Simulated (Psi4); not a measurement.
# N2H (dinitrogen monohydride): ROCISD/6-31+G(d) (Cartesian functions, opdm yes)

What is the vertical electron affinity of N2H (dinitrogen monohydride) at ROCISD/6-31+G* (Cartesian functions, opdm yes)? 

The calculation is run with Psi4 1.11.

## (1) The structure to begin with

N2H: 3 atoms, total charge 0, spin state doublet. As SMILES, `[N]=N`. The coordinates come from a GFN2-xTB relaxation.

Bond lengths: N1–N2 1.164 Å, N2–H3 1.037 Å. Angles: N1–N2–H3 124.8°.

## (2) The charge distribution at ROCISD/6-31+G(d) (Cartesian functions, opdm yes)

File job.inp:

```
memory 1600 mb

molecule {
  0 2
  N
  N 1 r2
  H 2 r3 1 a3

  r2 = 1.163614
  r3 = 1.036967
  a3 = 124.81753
}

set basis 6-31+G*
set reference rohf
set scf_type pk
set opdm true

energy_value, wavefunction = energy('cisd', return_wfn=True)
oeprop(wavefunction, 'MAYER_INDICES', 'WIBERG_LOWDIN_INDICES', 'MULTIPOLE(3)', 'LOWDIN_CHARGES', 'MBIS_CHARGES', title='CISD')
print_variables()
```

Command:

```bash
$ psi4 job.inp job.out -n 1
```

job.out:

```text
Psi4 1.11 release

   => Loading Basis Set <=

    Name: 6-31+G*
    Role: ORBITAL
    Keyword: BASIS

         ---------------------------------------------------------
                                   SCF
                             ROHF Reference
                        1 Threads,   1525 MiB Core
         ---------------------------------------------------------

  ==> Geometry <==

    Molecular point group: cs
    Full point group: Cs

    Geometry (in Angstrom), charge = 0, multiplicity = 2:

       Center              X                  Y                   Z               Mass
    ------------   -----------------  -----------------  -----------------  -----------------
         N           -0.029571446716     0.622582672743     0.000000000000    14.003074004430
         N           -0.029571446716    -0.541031327257     0.000000000000    14.003074004430
         H            0.821752077083    -1.133102958831     0.000000000000     1.007825032230

  Running in cs symmetry.

  Rotational constants: A =     27.52429  B =      1.54470  C =      1.46262 [cm^-1]
  Rotational constants: A = 825157.52395  B =  46309.03009  C =  43848.20557 [MHz]
  Nuclear repulsion =   27.754378938136753

  Charge       = 0
  Multiplicity = 2
  Electrons    = 15
  Nalpha       = 8
  Nbeta        = 7

  ==> Algorithm <==

  SCF Algorithm Type is PK.
  DIIS enabled.
  MOM disabled.
  Fractional occupation disabled.
  Guess Type is SAD.
  Energy threshold   = 1.00e-08
  Density threshold  = 1.00e-08
  Integral threshold = 1.00e-12

  ==> Primary Basis <==

  Basis Set: 6-31+G*
    Blend: 6-31+G*
    Number of shells: 18
    Number of basis functions: 40
    Number of Cartesian functions: 40
    Spherical Harmonics?: false
    Max angular momentum: 2

  ==> Integral Setup <==

  Using in-core PK algorithm.
   Calculation information:
      Number of atoms:                   3
      Number of AO shells:              18
      Number of primitives:             38
      Number of atomic orbitals:        40
      Number of basis functions:        40

      Integral cutoff                 1.00e-12
      Number of threads:                 1

  Performing in-core PK
  Using 673220 doubles for integral storage.
  We computed 14706 shell quartets total.
  Whereas there are 14706 unique shell quartets.

  ==> DiskJK: Disk-Based J/K Matrices <==

    J tasked:                  Yes
    K tasked:                  Yes
    wK tasked:                  No
    Memory [MiB]:             1144
    Schwarz Cutoff:          1E-12

  Minimum eigenvalue in the overlap matrix is 2.7956122083E-04.
  Reciprocal condition number of the overlap matrix is 4.1841103661E-05.
    Using symmetric orthogonalization.

  ==> Pre-Iterations <==

  SCF Guess: Superposition of Atomic Densities via on-the-fly atomic UHF (no occupation information).

   -------------------------
    Irrep   Nso     Nmo
   -------------------------
     A'        30      30
     A"        10      10
   -------------------------
    Total      40      40
   -------------------------

  ==> Iterations <==

                        Total Energy        Delta E     RMS |[F,P]|

   @ROHF iter SAD:  -108.64863489315563   -1.08649e+02   0.00000e+00
   @ROHF iter   1:  -109.38700131368749   -7.38366e-01   4.82866e-03 DIIS
   @ROHF iter   2:  -109.40678746461127   -1.97862e-02   3.47094e-03 DIIS
   @ROHF iter   3:  -109.41493746677234   -8.15000e-03   1.01992e-03 DIIS
   @ROHF iter   4:  -109.41656160874309   -1.62414e-03   5.17494e-04 DIIS
   @ROHF iter   5:  -109.41720688581451   -6.45277e-04   2.42137e-04 DIIS
   @ROHF iter   6:  -109.41747188675500   -2.65001e-04   8.27579e-05 DIIS
   @ROHF iter   7:  -109.41750684975626   -3.49630e-05   3.81821e-05 DIIS
   @ROHF iter   8:  -109.41751259725861   -5.74750e-06   1.16566e-05 DIIS
   @ROHF iter   9:  -109.41751298105736   -3.83799e-07   1.77645e-06 DIIS
   @ROHF iter  10:  -109.41751298783693   -6.77957e-09   3.49267e-07 DIIS
   @ROHF iter  11:  -109.41751298808488   -2.47951e-10   1.14499e-07 DIIS
   @ROHF iter  12:  -109.41751298810972   -2.48406e-11   2.28963e-08 DIIS
   @ROHF iter  13:  -109.41751298811086   -1.13687e-12   4.80918e-09 DIIS
  Energy and wave function converged.

  ==> Post-Iterations <==

    Orbital Energies [Eh]
    ---------------------

    Doubly Occupied:

       1Ap   -15.663861     2Ap   -15.659525     3Ap    -1.407985
       4Ap    -0.902505     5Ap    -0.656059     6Ap    -0.588779
       1App   -0.563020

    Singly Occupied:

       7Ap    -0.119549

    Virtual:

       8Ap     0.114389     2App    0.117273     9Ap     0.150521
       3App    0.174025    10Ap     0.175027    11Ap     0.222564
      12Ap     0.232227     4App    0.272322    13Ap     0.330349
[... 7 lines of this table left out ...]
      29Ap     4.031792    30Ap     4.282027

    Final Occupation by Irrep:
             Ap   App
    DOCC [     6,    1 ]
    SOCC [     1,    0 ]
    NA   [     7,    1 ]
    NB   [     6,    1 ]

  @ROHF Final Energy:  -109.41751298811086

   => Energetics <=

    Nuclear Repulsion Energy =             27.7543789381367532
    One-Electron Energy =                -203.0648152447760140
    Two-Electron Energy =                  65.8929233185284033
    Total Energy =                       -109.4175129881108433

Computation Completed

Properties will be evaluated at   0.000000,   0.000000,   0.000000 [a0]

Properties computed using the SCF density matrix

 Multipole Moments:

[... 5 lines left out ...]
 Dipole X            :         -0.1007123            0.7705393            0.6698269
 Dipole Y            :          0.5022764           -1.0624863           -0.5602099
 Dipole Z            :          0.0000000            0.0000000            0.0000000
[... 20 lines left out ...]
 OEINTS: Overlap, kinetic, potential, dipole, and quadrupole integrals
[... 12 lines left out ...]
Warning: iopen=0,opentype!=closed. Making iopen=1
[... 77 lines left out ...]
     Iter   Root       Total Energy       Delta E      C RMS
[... 1 line left out ...]
   @CI  0:     0   -109.466398938898   -1.3722E+02   1.0647E+00
   @CI  1:     0   -109.712045898514   -2.4565E-01   1.8478E-01
   @CI  2:     0   -109.722986428604   -1.0941E-02   6.2176E-02
[... 1 line left out ...]
   @CI  9:     0   -109.724310479484   -8.5525E-09   7.3303E-05 c
[... 3 lines left out ...]
    SCF energy =         -109.417512988110843
    Total CI energy =    -109.724310479484032
[... 1 line left out ...]
   ==> CISD root 0 information <==
[... 1 line left out ...]
    CISD Root 0 energy =  -109.724310479484032
[... 41 lines left out ...]
 Dipole X            :         -0.1402296            0.7705393            0.6303097
 Dipole Y            :          0.4244150           -1.0624863           -0.6380713
 Dipole Z            :          0.0000000            0.0000000            0.0000000
[... 2 lines left out ...]
 L = 2.  Multiply by 1.3450342976 to convert [e a0^2] to [Debye ang]
 Quadrupole XX       :        -10.7902980            2.4551751           -8.3351228
 Quadrupole XY       :          1.9879372           -3.3854082           -1.3974710
 Quadrupole XZ       :          0.0000000            0.0000000            0.0000000
[... 5 lines of this table left out ...]
 Traceless ZZ        :          8.0762465           -8.0155049            0.0607416

 L = 3.  Multiply by 0.7117614979 to convert [e a0^3] to [Debye ang^2]
 Octupole XXX        :         -2.2565658            3.7422742            1.4857083
 Octupole XXY        :          3.7918519           -5.1601718           -1.3683199
 Octupole XXZ        :          0.0000000            0.0000000            0.0000000
[... 6 lines of this table left out ...]
 Octupole ZZZ        :          0.0000000            0.0000000            0.0000000

 ------------------------------------------------------------------------------------
  Lowdin Charges: (a.u.)
   Center  Symbol    Alpha    Beta     Spin     Total
       1     N     3.88001  3.18683  0.69317 -0.06684
       2     N     3.73386  3.53446  0.19940 -0.26832
       3     H     0.38614  0.27871  0.10743  0.33516

  Total alpha =  8.00000, Total beta =  7.00000, Total charge =  0.00000
  ==> Computing MBIS Charges <==

  Electron Count from Grid (Expected Number): 15.00000 (15.00000)
  Difference:  0.00000

  MBIS Charges: (a.u.)
   Center  Symbol  Z      Pop.       Charge
      1       N    7    7.079629   -0.079629
      2       N    7    7.260107   -0.260107
      3       H    1    0.660264    0.339736

  MBIS Dipoles: [e a0]
   Center  Symbol  Z        X           Y           Z
      1       N    7   -0.011190   -0.164154    0.000000
      2       N    7    0.080815    0.098466    0.000000
      3       H    1    0.014129   -0.017173   -0.000000

  MBIS Quadrupoles: [e a0^2]
   Center  Symbol  Z      XX        XY        XZ        YY        YZ        ZZ
      1       N    7   -4.2837   -0.0028   -0.0000   -4.5185    0.0000   -3.9617
      2       N    7   -4.5545   -0.1154    0.0000   -4.5772   -0.0000   -4.1687
      3       H    1   -0.3512    0.0090   -0.0000   -0.3275   -0.0000   -0.3269

  MBIS Octupoles: [e a0^3]
   Center  Symbol  Z      XXX       XXY       XXZ       XYY       XYZ       XZZ       YYY       YYZ       YZZ       ZZZ
      1       N    7   -0.0215   -0.3309    0.0000    0.0059   -0.0000   -0.0030   -0.2266    0.0000   -0.1316   -0.0000
      2       N    7    0.2971    0.4244   -0.0000    0.1806   -0.0000    0.1695    0.0618    0.0000    0.1244   -0.0000
      3       H    1   -0.0105    0.0068   -0.0000   -0.0041   -0.0000   -0.0081   -0.0053    0.0000    0.0005   -0.0000

  MBIS Radial Moments:
   Center  Symbol  Z      [a0^2]      [a0^3]      [a0^4]
      1       N    7   12.763898   27.660529   72.615991
      2       N    7   13.300406   29.003072   76.809116
      3       H    1    1.005648    1.782138    3.804989

  MBIS Valence Widths: [a0]
   Center  Symbol  Z     Width
      1       N    7    0.444345
      2       N    7    0.445883
      3       H    1    0.358232

  MBIS Valence Charges: (a.u.)
   Center  Symbol  Z     Charge
      1       N    7   -5.436581
      2       N    7   -5.624436
      3       H    1   -0.660264

  Mayer Bond Indices:

  Total Bond Index:
  Irrep: 1 Size: 3 x 3

                 1                   2                   3

    1     0.00000000000000     2.48044941673956     0.07547120772608
    2     2.48044941673956     0.00000000000000     0.67617878128438
    3     0.07547120772608     0.67617878128438     0.00000000000000

  Alpha Contribution:
  Irrep: 1 Size: 3 x 3

                 1                   2                   3

    1     0.00000000000000     1.06169209588307     0.03786312817985
    2     1.06169209588307     0.00000000000000     0.36277195357039
    3     0.03786312817985     0.36277195357039     0.00000000000000

  Beta Contribution:
  Irrep: 1 Size: 3 x 3

                 1                   2                   3

    1     0.00000000000000     1.41875732085649     0.03760807954623
    2     1.41875732085649     0.00000000000000     0.31340682771398
    3     0.03760807954623     0.31340682771398     0.00000000000000

  Atomic Valences:

 #  #
 Irrep: 1
      1:    2.555920624465645
      2:    3.156628198023938
      3:    0.751649989010463

  Wiberg Bond Indices using Orthogonal Lowdin Orbitals:

  Total Bond Index:
  Irrep: 1 Size: 3 x 3

                 1                   2                   3

    1     0.00000000000000     2.78888349401517     0.10076851148597
    2     2.78888349401517     0.00000000000000     0.75034081893321
    3     0.10076851148597     0.75034081893321     0.00000000000000

  Alpha Contribution:
  Irrep: 1 Size: 3 x 3

                 1                   2                   3

    1     0.00000000000000     1.27064618968536     0.05687381700818
    2     1.27064618968536     0.00000000000000     0.40464532581538
    3     0.05687381700818     0.40464532581538     0.00000000000000

  Beta Contribution:
  Irrep: 1 Size: 3 x 3

                 1                   2                   3

    1     0.00000000000000     1.51823730432981     0.04389469447779
    2     1.51823730432981     0.00000000000000     0.34569549311782
    3     0.04389469447779     0.34569549311782     0.00000000000000

  Atomic Valences:

 #  #
 Irrep: 1
      1:    2.889652005501145
      2:    3.539224312948376
      3:    0.851109330419180

  Variable Map:
  ----------------------------------------------------------------------------
  "CI CORRELATION ENERGY"        =>      -0.306797491373
  "CI ROOT 0 CORRELATION ENERGY" =>      -0.306797491373
  "CI ROOT 0 TOTAL ENERGY"       =>    -109.724310479484
  "CI TOTAL ENERGY"              =>    -109.724310479484
  "CISD CORRELATION ENERGY"      =>      -0.306797491373
  "CISD TOTAL ENERGY"            =>    -109.724310479484
  "CURRENT CORRELATION ENERGY"   =>      -0.306797491373
  "CURRENT ENERGY"               =>    -109.724310479484
  "CURRENT REFERENCE ENERGY"     =>    -109.417512988111
  "DD SOLVATION ENERGY"          =>       0.000000000000
  "DETCI AVG DVEC NORM"          =>       0.000073302710
  "HF KINETIC ENERGY"            =>     109.051512682571
  "HF POTENTIAL ENERGY"          =>    -218.469025670681
  "HF TOTAL ENERGY"              =>    -109.417512988111
  "HF VIRIAL RATIO"              =>       2.003356214843
  "MCSCF TOTAL ENERGY"           =>    -109.724310479484
  "NUCLEAR REPULSION ENERGY"     =>      27.754378938137
  "ONE-ELECTRON ENERGY"          =>    -203.064815244776
  "PCM POLARIZATION ENERGY"      =>       0.000000000000
  "PE ENERGY"                    =>       0.000000000000
  "SCF ITERATION ENERGY"         =>    -109.417512988111
  "SCF ITERATIONS"               =>      13.000000000000
  "SCF TOTAL ENERGY"             =>    -109.417512988111
  "TWO-ELECTRON ENERGY"          =>      65.892923318528

  Array Variable Map:
  ----------------------------------------------------------------------------
  "CISD DIPOLE"                  =>       0.630309709693 ... 0.000000000000 1 by 3
  "CISD OCTUPOLE"                =>       1.485708313158 ... 0.000000000000 1 by 10
  "CISD QUADRUPOLE"              =>      -8.335122831301 ... -8.457308141416 1 by 6
  "CURRENT DIPOLE"               =>       0.669826922906 ... 0.000000000000 1 by 3
  "SCF DIPOLE"                   =>       0.669826922906 ... 0.000000000000 1 by 3
  "SCF TOTAL ENERGIES"           =>    -108.648634893156 ... -109.417512988111 1 by 14

    Psi4 run time: 0:00:21.76
```

Run time: 23 s. Hardware: 1 thread of Intel Xeon 6975P-C (Granite Rapids), shared host; peak memory 0.27 GiB.

Atomic charges (e):

| atom | Löwdin | MBIS |
| --- | --- | --- |
| N1 | -0.067 | -0.080 |
| N2 | -0.268 | -0.260 |
| H3 | +0.335 | +0.340 |

[end of part 1 of 2]
